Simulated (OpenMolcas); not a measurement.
**BPH4 (SMILES BP), step by step**

We compute a single-point energy (UHF/STO-3G), then the energy (CASSCF(2,2)/STO-3G), then a single-point energy (CASPT2(2,2)/STO-3G), then the energy (SC-NEVPT2(2,2)/STO-3G), then the energy (MRCI(2,2)/STO-3G) of BPH4. 

Program for the calculation: OpenMolcas 26.06.

3 further runs of the same task are left out: 1 that didn't finish, 2 set aside as unsound or not needed.

## Step 1: The structure to begin with

The species is BPH4 (6 atoms), meant as a singlet with charge 0. As SMILES, `BP`. The B1–H3 distance was set to 2.922 Å, away from the relaxed value. At this shape a bond of the SMILES string is far longer than usual.

Bond lengths: B1–P2 1.841 Å, B1–H4 1.169 Å, P2–H5 1.378 Å, P2–H6 1.378 Å. Angles: B1–P2–H5 103.7°, B1–P2–H6 103.7°, P2–B1–H4 119.5°, H5–P2–H6 96.8°.

## Step 2: A single-point energy at UHF/STO-3G (run 1)

The input, step1.input:

```
>>> EXPORT MOLCAS_PRINT=2

&gateway
  baslib = $CurrDir
  coord
  6
  angstrom
  B        1.172859      -0.143103      -0.967213
  P        1.548939       1.653627      -0.826463
  H       -0.777460      -1.351190       0.842930
  H        1.829429      -0.816013      -1.662023
  H        1.769309       2.043907      -2.129813
  H        0.307929       2.237057      -0.687883
  basis = STO-3G
  group = NoSym

&seward

&scf
  uhf
  scramble = 0.25
  prorbitals = 1 1
```

The basis set STO-3G is read from a file made from the Basis Set Exchange's data (not shown).

Launch:

```sh
$ export MOLCAS_MEM=1860
$ pymolcas step1.input > step1.log
```

The log of the run:

```text
--- Start Module: gateway ---
[...]
--- Stop Module: gateway /rc=_RC_ALL_IS_WELL_ ---
--- Start Module: seward ---
[...]
      Basis functions           18
--- Stop Module: seward /rc=_RC_ALL_IS_WELL_ ---
--- Start Module: scf ---
[...]
       Convergence after  24 Iterations
[...]
::    Total SCF energy                               -363.3966053294
[...]
      Total spin, S                                     0.6116100338
[...]
      Total electronic charge=   24.000000
      Total            charge=   -0.000000
[...]
      Dipole Moment (debye):
      Origin of the operator (angstrom)=    1.3918    1.1252   -0.8674
                   X= -5.6217E-01               Y=  6.9770E-02               Z= -3.4737E-01           Total=  6.6451E-01
      Quadrupole Moment (debye*angstrom):
[...]
--- Stop Module: scf /rc=_RC_ALL_IS_WELL_ ---
[...]
```

Wall time 1.9 s (1 thread of Arm Neoverse V1, shared host); peak memory 0.37 GiB.

## Step 3: A single-point energy at CASSCF(2,2)/STO-3G (run 2)

The input, step2.inp:

```
* BH4P CASSCF

&GATEWAY
  BasLib=$CurrDir
  Coord
  6
  angstrom
  B        1.172859      -0.143103      -0.967213
  P        1.548939       1.653627      -0.826463
  H       -0.777460      -1.351190       0.842930
  H        1.829429      -0.816013      -1.662023
  H        1.769309       2.043907      -2.129813
  H        0.307929       2.237057      -0.687883
  Basis=STO-3G
  Group=NoSym

&SEWARD

&RASSCF
  FileOrb=$CurrDir/step1.UnaOrb
  Spin=1
  Nactel=2 0 0
  Inactive=11
  Ras2=2
  OrbListing=Nothing
```

The basis set STO-3G is read from a file made from the Basis Set Exchange's data (not shown).

Launch:

```sh
$ export MOLCAS_MEM=1860
$ pymolcas step2.inp > step2.log
```

The log of the run:

```text
--- Start Module: gateway ---
[...]
--- Stop Module: gateway /rc=_RC_ALL_IS_WELL_ ---
--- Start Module: seward ---
[...]
      Basis functions           18
--- Stop Module: seward /rc=_RC_ALL_IS_WELL_ ---
--- Start Module: rasscf ---
[...]
      Number of active orbitals                  2
[...]
      Spin quantum number                      0.0
[...]
      Active orbitals                            2
[...]
      Number of CSFs                             3
[...]
      Number of root(s) required                 1
[...]
      Convergence after  9 iterations
[...]
      printout of CI-coefficients larger than  0.05 for root  1
      energy=    -363.399788
      conf/sym  11     Coeff  Weight
             1  20  -0.79662 0.63461
             3  02   0.60448 0.36539
      Natural orbitals and occupation numbers for root  1
      sym 1:   1.269213   0.730787
      ************************************************************************************************************************
      *                                                    Final results                                                     *
[...]
::    RASSCF root number  1 Total energy:   -363.39978823
[...]
      Total electronic charge=   24.000000
      Total            charge=   -0.000000
[...]
      Dipole Moment (debye):
      Origin of the operator (angstrom)=    1.3918    1.1252   -0.8674
                   X= -5.2973E-01               Y=  9.0706E-02               Z= -3.8236E-01           Total=  6.5958E-01
      Quadrupole Moment (debye*angstrom):
[...]
--- Stop Module: rasscf /rc=_RC_ALL_IS_WELL_ ---
[...]
```

Run time: 1.6 s. Hardware: 1 thread of Arm Neoverse V1, shared host; peak memory 0.37 GiB.

## Step 4: The energy at CASPT2(2,2)/STO-3G (run 3)

The input, step3.inp:

```
&gateway
baslib = $CurrDir
coord
6
angstrom
B        1.172859      -0.143103      -0.967213
P        1.548939       1.653627      -0.826463
H       -0.777460      -1.351190       0.842930
H        1.829429      -0.816013      -1.662023
H        1.769309       2.043907      -2.129813
H        0.307929       2.237057      -0.687883
basis = STO-3G
group = NoSym
&seward
&rasscf
fileorb = $CurrDir/step2.RasOrb
spin = 1
nactel = 2 0 0
inactive = 11
ras2 = 2
orblisting = Nothing
&caspt2
imaginary = 0.1
frozen = 6
```

The basis set STO-3G is read from a file made from the Basis Set Exchange's data (not shown).

Launch:

```sh
$ export MOLCAS_MEM=1860
$ pymolcas step3.inp > step3.log
```

The log of the run:

```text
--- Start Module: gateway ---
[...]
--- Stop Module: gateway /rc=_RC_ALL_IS_WELL_ ---
[...]
      Basis functions           18
[...]
--- Start Module: rasscf ---
[...]
      Number of active orbitals                  2
[...]
      Spin quantum number                      0.0
[...]
      Active orbitals                            2
[...]
      Number of CSFs                             3
[...]
      Number of root(s) required                 1
[...]
      Convergence after  4 iterations
[...]
      printout of CI-coefficients larger than  0.05 for root  1
      energy=    -363.399788
      conf/sym  11     Coeff  Weight
             1  20  -0.79662 0.63461
             3  02   0.60448 0.36539
      Natural orbitals and occupation numbers for root  1
      sym 1:   1.269213   0.730787
      ************************************************************************************************************************
      *                                                    Final results                                                     *
[...]
::    RASSCF root number  1 Total energy:   -363.39978823
[...]
      Total electronic charge=   24.000000
      Total            charge=   -0.000000
[...]
      Dipole Moment (debye):
      Origin of the operator (angstrom)=    1.3918    1.1252   -0.8674
                   X= -5.2970E-01               Y=  9.0752E-02               Z= -3.8232E-01           Total=  6.5953E-01
      Quadrupole Moment (debye*angstrom):
[...]
--- Stop Module: rasscf /rc=_RC_ALL_IS_WELL_ ---
--- Start Module: caspt2 ---
[...]
 ###    WARNING: User changed nr of frozen orbitals.                         ###
 ###############################################################################
[...]
      E2 (Variational):          -0.0598975790
      Total energy:            -363.4596858087
[...]
      Reference weight:           0.96999
[...]
::    CASPT2 Root  1     Total energy:   -363.45968581
[...]
--- Stop Module: caspt2 /rc=_RC_ALL_IS_WELL_ ---
[...]
```

It took 1.6 s on 1 thread of Arm Neoverse V1, shared host; peak memory 0.37 GiB.

## Step 5: The energy at SC-NEVPT2(2,2)/STO-3G (run 4)

The input, step4.inp:

```
>>> EXPORT MOLCAS_PRINT=2

&GATEWAY
 BasLib=$CurrDir
 Coord
 6
 angstrom
 B        1.172859      -0.143103      -0.967213
 P        1.548939       1.653627      -0.826463
 H       -0.777460      -1.351190       0.842930
 H        1.829429      -0.816013      -1.662023
 H        1.769309       2.043907      -2.129813
 H        0.307929       2.237057      -0.687883
 Basis=STO-3G
 Group=NoSym

&SEWARD

&RASSCF
 FileOrb=$CurrDir/step2.RasOrb
 Spin=1
 Nactel=2 0 0
 Inactive=11
 Ras2=2
 OrbListing=Nothing

&CASPT2
 SC-NEVPT2
 Frozen=6
```

The basis set STO-3G is read from a file made from the Basis Set Exchange's data (not shown).

Launch:

```sh
$ export MOLCAS_MEM=1860
$ pymolcas step4.inp > step4.log
```

The log of the run:

```text
--- Start Module: gateway ---
[...]
--- Stop Module: gateway /rc=_RC_ALL_IS_WELL_ ---
[...]
      Basis functions           18
[...]
--- Start Module: rasscf ---
[...]
      Number of active orbitals                  2
[...]
      Spin quantum number                      0.0
[...]
      Active orbitals                            2
[...]
      Number of CSFs                             3
[...]
      Number of root(s) required                 1
[...]
      Convergence after  4 iterations
[...]
      printout of CI-coefficients larger than  0.05 for root  1
      energy=    -363.399788
      conf/sym  11     Coeff  Weight
             1  20  -0.79662 0.63461
             3  02   0.60448 0.36539
      Natural orbitals and occupation numbers for root  1
      sym 1:   1.269213   0.730787
      ************************************************************************************************************************
      *                                                    Final results                                                     *
[...]
::    RASSCF root number  1 Total energy:   -363.39978823
[...]
      Total electronic charge=   24.000000
      Total            charge=   -0.000000
[...]
      Dipole Moment (debye):
      Origin of the operator (angstrom)=    1.3918    1.1252   -0.8674
                   X= -5.2970E-01               Y=  9.0752E-02               Z= -3.8232E-01           Total=  6.5953E-01
      Quadrupole Moment (debye*angstrom):
[...]
--- Stop Module: rasscf /rc=_RC_ALL_IS_WELL_ ---
--- Start Module: caspt2 ---
[...]
 ###    WARNING: User changed nr of frozen orbitals.                         ###
 ###############################################################################
[...]
      E2 (Variational):          -0.0592359924
[...]
      E2 (Variational):          -0.0591891469
      Total energy:            -363.4589773766
[...]
      Reference weight:           0.97062
[...]
::    SC-NEVPT2 Root  1     Total energy:   -363.45897738
[...]
--- Stop Module: caspt2 /rc=_RC_ALL_IS_WELL_ ---
[...]
```

Run time: 1.6 s. Hardware: 1 thread of Arm Neoverse V1, shared host; peak memory 0.37 GiB.

## Step 6: The energy at MRCI(2,2)/STO-3G (run 5)

The input, step5.input:

```
* BH4P MRCI

&GATEWAY
  BasLib
  $CurrDir
  Coord
  6
  angstrom
  B        1.172859      -0.143103      -0.967213
  P        1.548939       1.653627      -0.826463
  H       -0.777460      -1.351190       0.842930
  H        1.829429      -0.816013      -1.662023
  H        1.769309       2.043907      -2.129813
  H        0.307929       2.237057      -0.687883
  Basis
  STO-3G
  Group
  NoSym

&SEWARD

&RASSCF
  FileOrb
  $CurrDir/step2.RasOrb
  Spin
  1
  Nactel
  2 0 0
  Inactive
  11
  Ras2
  2
  OrbListing
  Nothing

&MOTRA
  LumOrb
  Frozen
  6

&GUGA
  Electrons
  12
  Spin
  1
  Inactive
  5
  Active
  2
  CIAll
  1

&MRCI
  SDCI
```

The basis set STO-3G is read from a file made from the Basis Set Exchange's data (not shown).

Launch:

```sh
$ export MOLCAS_MEM=1860
$ pymolcas step5.input > step5.log
```

The log of the run:

```text
--- Start Module: gateway ---
[...]
--- Stop Module: gateway /rc=_RC_ALL_IS_WELL_ ---
[...]
      Basis functions           18
[...]
      Number of active orbitals                  2
[...]
      Spin quantum number                      0.0
[...]
      Active orbitals                            2
[...]
      Number of CSFs                             3
[...]
      Number of root(s) required                 1
[...]
      Convergence after  4 iterations
[...]
      printout of CI-coefficients larger than  0.05 for root  1
      energy=    -363.399788
      conf/sym  11     Coeff  Weight
             1  20  -0.79662 0.63461
             3  02   0.60448 0.36539
      Natural orbitals and occupation numbers for root  1
      sym 1:   1.269213   0.730787
      ************************************************************************************************************************
      *                                                    Final results                                                     *
[...]
::    RASSCF root number  1 Total energy:   -363.39978823
[...]
      Dipole Moment (debye):
      Origin of the operator (angstrom)=    1.3918    1.1252   -0.8674
                   X= -5.2970E-01               Y=  9.0752E-02               Z= -3.8232E-01           Total=  6.5953E-01
      Quadrupole Moment (debye*angstrom):
[...]
      *** WARNING: Default frozen orbitals is overwritten by user input.
      *** Default values:   6
[...]
--- Start Module: guga ---
[...]
--- Stop Module: guga /rc=_RC_ALL_IS_WELL_ ---
--- Start Module: mrci ---
[...]
       (But an ACPF correction will be computed)
       USE THE DEFAULT ACPF G-VALUE GFAC=  0.16666666666666666
[...]
                      CI ENERGY:  -363.48223130
[...]
                ACPF CORRECTION:    -0.00454824
[...]
      Total electronic charge=   24.000000
      Total            charge=   -0.000000
[...]
     ACPF CORRECTION:     -0.00454824
[...]
  CI State   1     Total energy:   -363.48223130     QDav:     -0.00551878     QACPF:     -0.00454824
[...]
--- Stop Module: mrci /rc=_RC_ALL_IS_WELL_ ---
[...]
```

Wall time 1.7 s (1 thread of Arm Neoverse V1, shared host); peak memory 0.37 GiB.

## Step 7: Outcome

| quantity | value |
| --- | --- |
| run 1, UHF/STO-3G: total energy | -363.39661 Eh |
| run 1, UHF/STO-3G: dipole moment | 0.66 D |
| run 1, UHF/STO-3G: HOMO energy | -7.04 eV |
| run 1, UHF/STO-3G: LUMO energy | 6.46 eV |
| run 1, UHF/STO-3G: HOMO–LUMO gap | 13.50 eV |
| run 1, UHF/STO-3G: ⟨S²⟩ | 0.986 |
| run 2, CASSCF(2,2)/STO-3G: total energy | -363.39979 Eh |
| run 2, CASSCF(2,2)/STO-3G: dipole moment (CASSCF density) | 0.66 D |
| run 3, CASPT2(2,2)/STO-3G: total energy | -363.45969 Eh |
| run 3, CASPT2(2,2)/STO-3G: dipole moment (CASSCF density) | 0.66 D |
| run 4, SC-NEVPT2(2,2)/STO-3G: total energy | -363.45898 Eh |
| run 4, SC-NEVPT2(2,2)/STO-3G: dipole moment (CASSCF density) | 0.66 D |
| run 5, MRCI(2,2)/STO-3G: total energy | -363.48223 Eh |
| run 5, MRCI(2,2)/STO-3G: dipole moment (CASSCF density) | 0.66 D |

⟨S²⟩ (run 1, UHF/STO-3G) is 0.99 where a pure singlet has 0.00: the reference is spin-contaminated. Mulliken charges (run 1, UHF/STO-3G) run from -0.10 on H6 to +0.27 on P2; they depend strongly on the basis. Mulliken charges (run 4, SC-NEVPT2(2,2)/STO-3G) of the CASSCF density run from -0.10 on H6 to +0.27 on P2. Mulliken charges (run 5, MRCI(2,2)/STO-3G) of the CASSCF density run from -0.10 on H6 to +0.27 on P2.
